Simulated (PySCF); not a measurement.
# Cl2 (chlorine): r2SCAN/aug-cc-pVTZ

Aim: the energy change on altering one bond length of Cl2 (chlorine) at r2SCAN/aug-cc-pVTZ, from 2 runs. Input form: a Python script.

The results are computed with PySCF 2.14.0.

2 further runs of the same task are left out: 2 set aside as unsound or not needed. Runs told in other sessions of the task aren't counted.

## Step 1: The system as given

Cl2 has 2 atoms, charge 0, and is taken as a singlet. As SMILES, `ClCl`. The shape is that of a GFN2-xTB optimisation.

Bond lengths: Cl1–Cl2 2.016 Å.

## Step 2: The energy at r2SCAN/aug-cc-pVTZ

calc.py

```python
from pyscf import gto, dft

system = gto.Mole()
system.atom = 'Cl 0.859850 -0.286310 0.440860; Cl -0.859850 0.286310 -0.440860'
system.verbose = 3
system.spin = 0
system.max_memory = 1860
system.basis = 'aug-cc-pvtz'
system.build()

calc0 = dft.RKS(system, xc='r2scan')
calc0.conv_tol = 1e-10
calc0.grids.level = 5
calc0.kernel()
if not calc0.converged:
    calc0 = calc0.newton().run(calc0.mo_coeff, calc0.mo_occ)

energy = calc0.e_tot
print('Final energy', energy)
```

On the command line:

```console
$ OMP_NUM_THREADS=1 python calc.py
```

What it wrote:

```text
converged SCF energy = -920.341142166613
Final energy -920.3411421666133
```

Run time: 11 s. Hardware: 1 thread of Intel Xeon Platinum 8259CL at 2.50GHz (Skylake/Cascade Lake), shared host; peak memory 0.53 GiB.

## Step 3: The distorted shape

calc.py

```python
from pyscf import gto, dft

mol = gto.M(
    atom='''
Cl     1.117844    -0.372216     0.573138
Cl    -0.859850     0.286310    -0.440860
''',
    max_memory=1860,
    verbose=3,
    basis='aug-cc-pvtz',
    charge=0,
)

mf = dft.RKS(mol)
mf.xc = 'r2scan'
mf.grids.level = 5
mf.conv_tol = 1e-10
mf.kernel()
if not mf.converged:
    mf = mf.newton().run(mf.mo_coeff, mf.mo_occ)

e_tot = mf.e_tot
print('Final energy', e_tot)
```

On the command line:

```console
$ OMP_NUM_THREADS=1 python calc.py
```

What it wrote:

```text
converged SCF energy = -920.319034207178
Final energy -920.3190342071782
```

Run time: 11 s. Hardware: 1 thread of Intel Xeon Platinum 8259CL at 2.50GHz (Skylake/Cascade Lake), shared host; peak memory 0.54 GiB.

## Step 4: Outcome

At r2SCAN/aug-cc-pVTZ:

| quantity | value |
| --- | --- |
| first shape: total energy | -920.34114 Eh |
| first shape: dipole moment | 0.00 D |
| first shape: HOMO energy | -7.69 eV |
| first shape: LUMO energy | -4.34 eV |
| first shape: HOMO–LUMO gap | 3.34 eV |
| distorted shape: total energy | -920.31903 Eh |
| distorted shape: dipole moment | 0.00 D |
| distorted shape: HOMO energy | -8.22 eV |
| distorted shape: LUMO energy | -6.43 eV |
| distorted shape: HOMO–LUMO gap | 1.79 eV |
| energy change with the Cl1–Cl2 bond stretched from 2.016 to 2.318 Å | 0.602 eV |

**Reading.** With the Cl1–Cl2 bond stretched from 2.016 to 2.318 Å the energy rises by 0.60 eV (13.9 kcal/mol). The first shape isn't relaxed at this level, so the change isn't measured from a minimum.
